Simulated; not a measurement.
System: CH$_{2}$N, charge 0, multiplicity 2. It need not be the lowest isomer of its formula. SMILES: [N][CH2]
Geometry: optimised at B3LYP-D3(BJ)/def2-TZVP.

Quantity: vertical electron affinity (to the singlet state of charge -1; a negative value means that the extra electron is unbound and the number depends on the basis; each state is the SCF solution reached for its spin; the UHF <S^2> is 0.93 for the doublet (pure: 0.75)), in eV. Cores are frozen in the correlated levels unless marked. Open shells are spin-unrestricted. No spin-orbit coupling. Non-relativistic. Anions need diffuse functions: aug- sets have them; def2-D sets add few. CBS(X,Y): correlation extrapolated as X^-3; Hartree-Fock from the larger set. [CCSD(T)-MP2]/basis is that difference in the basis named.

```
level                                                          program  vertical electron affinity (eV)  minus last row
-------------------------------------------------------------  -------  -------------------------------  --------------
SVWN5/def2-TZVPD                                               unnamed                             0.57            0.25
BHLYP/def2-TZVPD                                               unnamed                            -0.02           -0.34
wB97M-V/def2-TZVPD                                             unnamed                             0.26           -0.06
MP2/aug-cc-pVDZ                                                unnamed                             0.58            0.26
RI-MP2/CBS(def2-TZVPPD,def2-QZVPPD)                            unnamed                             0.81            0.49
CCSD/aug-cc-pVTZ                                               unnamed                             0.16           -0.16
CCSD/def2-TZVPPD                                               unnamed                             0.06           -0.26
CCSD(T)/def2-QZVPPD                                            unnamed                             0.28           -0.04
RI-MP2/CBS(def2-TZVPPD,def2-QZVPPD)+[CCSD(T)-MP2]/def2-TZVPPD  unnamed                             0.36            0.04
CCSD(T)/CBS(def2-TZVPPD,def2-QZVPPD)                           unnamed                             0.32            0.00
```
